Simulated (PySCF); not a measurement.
C2H3N3.
Atom-mapped SMILES: `[cH:1]1[cH:2][nH:3][n:4][n:5]1` (hydrogens: H6 on C1; H7 on C2; H8 on N3)

Method: MP2 and CCSD/aug-cc-pVDZ in PySCF, restricted Hartree–Fock reference, 5 core orbitals frozen, non-relativistic, gas phase, PBE0-D3(BJ)/def2-SVP geometry.

E(HF) = -240.80642 Eh.

**Question.** How large is the problem?

**Answer.** 142 basis functions and 36 electrons; 5 orbitals frozen, which leaves o = 13 correlated occupied and v = 124 virtual orbitals. That is o·v = 1612 singles and o·v(o·v + 1)/2 = 1300078 distinct closed-shell doubles amplitudes before symmetry; the costliest CCSD step grows as o²v⁴ = 4.0 × 10^10.

**Question.** What are the MP2 and CCSD correlation energies?

**Answer.** MP2 -0.7886 Eh and CCSD -0.7995 Eh, which gives totals of -241.59498 and -241.60595 Eh. That is 0.837 eV for each correlated electron at CCSD (2099 kJ/mol in all, 0.331 % of the total energy); MP2 gives 98.6 % of the CCSD value.

**Question.** What is the T1 diagnostic?

**Answer.** 0.0129, below the customary warning level of 0.02. It is the norm of the spatial-orbital singles amplitudes over the root of the number of correlated electrons, so the norm is 0.066.

**Question.** How does correlation change the dipole moment?

**Answer.** HF gives 4.58 D and CCSD (unrelaxed density) 4.45 D, a change of -0.13 D.

No triples correction and no basis-set extrapolation were made.

Run time: the PySCF run behind this (8 atoms in its input) took 2.8 min of wall time on one thread of Arm Neoverse V2, with a peak memory of 2.5 GiB. The host was shared with other jobs.
